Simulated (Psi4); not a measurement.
# BNH6 (SMILES [BH3-][NH3+]): B3LYP/def2-TZVP

What is the energy change on altering one bond length of BNH6 at B3LYP/def2-TZVP? 

The calculation is run with Psi4 1.11.

1 further run of the same task is left out (set aside as unsound or not needed).

### Step 1. The structure to begin with

BNH6 has 8 atoms, charge 0, and is taken as a singlet. SMILES: `[BH3-][NH3+]`. Geometry: relaxed at PBE0-D4/def2-TZVP.

Bond lengths: B1–N2 1.639 Å, B1–H3 1.212 Å, B1–H4 1.212 Å, B1–H5 1.212 Å, N2–H6 1.015 Å, N2–H7 1.015 Å, N2–H8 1.015 Å. Some angles: B1–N2–H6 110.9°, B1–N2–H7 110.9°, B1–N2–H8 110.9°, N2–B1–H3 105.3°, N2–B1–H4 105.3°, N2–B1–H5 105.3°, H6–N2–H7 108.0°, H6–N2–H8 108.0°, H7–N2–H8 108.0°, H3–B1–H4 113.3°.

### Step 2. The energy at B3LYP/def2-TZVP

The input, job.py:

```python
import psi4

psi4.set_memory(1600000000)
psi4.set_num_threads(1)
psi4.set_output_file('bh6n.out', False)

mol = psi4.geometry("""
B     -0.36150461     0.47394331    -1.46529364
N      0.39022844    -0.48206913     1.38271261
H     -0.14777658    -1.37647651    -2.79868439
H     -2.51824903     1.22775506    -1.29861979
H      1.14215047     2.12896545    -1.96229161
H      0.26607344     0.95809115     2.64315993
H      2.18565724    -1.15518958     1.42731014
H     -0.78234662    -1.88311208     1.96626003
units bohr
symmetry c1
""")

options = {'reference': 'rks', 'puream': True, 'e_convergence': 1e-09, 'd_convergence': 1e-08, 'scf_type': 'pk', 'dft_radial_points': 99, 'dft_spherical_points': 590}
psi4.set_options(options)

E, wfn = psi4.energy('b3lyp/def2-TZVP', return_wfn=True)
psi4.oeprop(wfn, 'MAYER_INDICES', 'LOWDIN_CHARGES', 'QUADRUPOLE')
print('E =', round(E, 9))
```

Started as:

```sh
python job.py
```

bh6n.out:

```text
[...]
  Running in c1 symmetry.
[...]
  Nuclear repulsion =   40.754562780604559
[...]
  Multiplicity = 1
[...]
  Nalpha       = 9
  Nbeta        = 9
[...]
    Number of basis functions: 98
[...]
   @RKS iter   1:   -82.93108782714410   -2.47610e-01   8.24920e-03 ADIIS/DIIS
[...]
   @RKS iter   9:   -83.25698921030373   -3.53566e-11   9.22563e-09 DIIS
[...]
    Orbital Energies [Eh]
    ---------------------
    Doubly Occupied:
       1A    -14.395870     2A     -6.673654     3A     -0.956158
       4A     -0.557204     5A     -0.557174     6A     -0.517969
       7A     -0.360987     8A     -0.279555     9A     -0.279541
[...]
  @RKS Final Energy:   -83.25698921030373
   => Energetics <=
    Nuclear Repulsion Energy =             40.7545627806045587
    One-Electron Energy =                -191.1622839337685775
    Two-Electron Energy =                  77.8613417082082151
    DFT Exchange-Correlation Energy =     -10.7106097653479360
    Empirical Dispersion Energy =           0.0000000000000000
    VV10 Nonlocal Energy =                  0.0000000000000000
    Total Energy =                        -83.2569892103037290
[...]
 Multipole Moments:
 ------------------------------------------------------------------------------------
     Multipole            Electronic (a.u.)      Nuclear  (a.u.)        Total (a.u.)
 ------------------------------------------------------------------------------------
 L = 1.  Multiply by 2.5417464519 to convert [e a0] to [Debye]
 Dipole X            :          0.3949395            0.1242860            0.5192255
 Dipole Y            :         -0.5020805           -0.1581129           -0.6601934
 Dipole Z            :          1.4959067            0.4708985            1.9668052
 Magnitude           :                                                    2.1386381
 L = 2.  Multiply by 1.3450342976 to convert [e a0^2] to [Debye ang]
 Quadrupole XX       :        -26.9613089           14.7845602          -12.1767488
 Quadrupole XY       :          3.3770069           -3.3623926            0.0146144
[...]
```

On the terminal:

```text
E = -83.25698921
```

Wall time 17 s (1 thread of Intel Xeon Platinum 8488C (Sapphire Rapids), shared host); peak memory 0.81 GiB.

### Step 3. The distorted shape: energy and gradient at B3LYP/def2-TZVP

The input, job.dat:

```
memory 1.6 GB

molecule m {
  B     -0.247846     0.740367    -0.422624
  N      0.149954     0.234467     1.084476
  H     -0.078200    -0.728400    -1.481000
  H     -1.389146     1.139267    -0.334424
  H      0.547854     1.616167    -0.685624
  H      0.084254     0.996567     1.751476
  H      1.100054    -0.121733     1.108076
  H     -0.470546    -0.506933     1.393276
  symmetry c1
  no_reorient
  no_com
}

set basis def2-TZVP
set reference rks
set puream true
set e_convergence 1e-09
set d_convergence 1e-08
set scf_type pk
set dft_radial_points 99
set dft_spherical_points 590

result, w = gradient("b3lyp", return_wfn=True)
oeprop(w, "QUADRUPOLE", "MULLIKEN_CHARGES", "DIPOLE", title="B3LYP")
print_variables()
```

Started as:

```sh
psi4 -i job.dat -o job.out -n 1
```

job.out:

```text
[...]
  Running in c1 symmetry.
[...]
  Nuclear repulsion =   39.567705206932295
[...]
  Multiplicity = 1
[...]
  Nalpha       = 9
  Nbeta        = 9
[...]
    Number of basis functions: 98
[...]
   @RKS iter   1:   -82.87757814706656   -2.90549e-01   8.15911e-03 DIIS/ADIIS
[...]
   @RKS iter  10:   -83.19772935935492   -9.53548e-12   5.87082e-09 DIIS
[...]
    Orbital Energies [Eh]
    ---------------------
    Doubly Occupied:
       1A    -14.410768     2A     -6.733023     3A     -0.970088
       4A     -0.570097     5A     -0.569718     6A     -0.527391
       7A     -0.369490     8A     -0.300592     9A     -0.233331
[...]
  @RKS Final Energy:   -83.19772935935492
   => Energetics <=
    Nuclear Repulsion Energy =             39.5677052069322954
    One-Electron Energy =                -188.5218798987477840
    Two-Electron Energy =                  76.3741307317142173
    DFT Exchange-Correlation Energy =     -10.6176853992536433
    Empirical Dispersion Energy =           0.0000000000000000
    VV10 Nonlocal Energy =                  0.0000000000000000
    Total Energy =                        -83.1977293593549234
[...]
  -Total Gradient:
     Atom            X                  Y                   Z
    ------   -----------------  -----------------  -----------------
       1       -0.002563819463     0.028664970202     0.024655761670
       2       -0.000363860686     0.006366361044     0.006813667929
       3        0.005290039691    -0.050539039830    -0.039435203719
       4       -0.003490698889     0.007287337618     0.004825025396
       5        0.001193876475     0.008434782064     0.003981107410
       6        0.000537305319    -0.002688730682    -0.000739425479
       7       -0.001051629080     0.001045755418     0.000092496463
       8        0.000448663341     0.001428424934    -0.000194276239
[...]
 Multipole Moments:
 ------------------------------------------------------------------------------------
     Multipole            Electronic (a.u.)      Nuclear  (a.u.)        Total (a.u.)
 ------------------------------------------------------------------------------------
 L = 1.  Multiply by 2.5417464519 to convert [e a0] to [Debye]
 Dipole X            :          1.2194714           -0.7469747            0.4724966
 Dipole Y            :        -14.8106142           14.6227745           -0.1878397
 Dipole Z            :        -11.3123946           13.6627048            2.3503102
 Magnitude           :                                                    2.4046818
 L = 2.  Multiply by 1.3450342976 to convert [e a0^2] to [Debye ang]
 Quadrupole XX       :        -27.1608708           14.7812035          -12.3796673
 Quadrupole XY       :          4.3594333           -4.0103298            0.3491034
[...]
```

It took 25 s on 1 thread of Intel Xeon Platinum 8488C (Sapphire Rapids), shared host; peak memory 0.8 GiB.

### Step 4. What came out

At B3LYP/def2-TZVP:

| quantity | value |
| --- | --- |
| first shape: total energy | -83.25699 Eh |
| first shape: dipole moment | 5.44 D |
| first shape: HOMO energy | -7.61 eV |
| first shape: LUMO energy | -0.40 eV |
| first shape: HOMO–LUMO gap | 7.21 eV |
| distorted shape: total energy | -83.19773 Eh |
| distorted shape: dipole moment | 6.11 D |
| distorted shape: HOMO energy | -6.35 eV |
| distorted shape: LUMO energy | -0.57 eV |
| distorted shape: HOMO–LUMO gap | 5.78 eV |
| distorted shape: largest force on an atom | 3.308 eV/Å |
| energy change with the B1–H3 bond stretched from 1.212 to 1.818 Å | 1.613 eV |

**Reading.** With the B1–H3 bond stretched from 1.212 to 1.818 Å the energy rises by 1.61 eV (156 kJ/mol). The first shape isn't relaxed at this level, so the change isn't measured from a minimum. Mulliken charges (distorted shape) run from -0.40 on N2 to +0.28 on H7; they depend strongly on the basis.
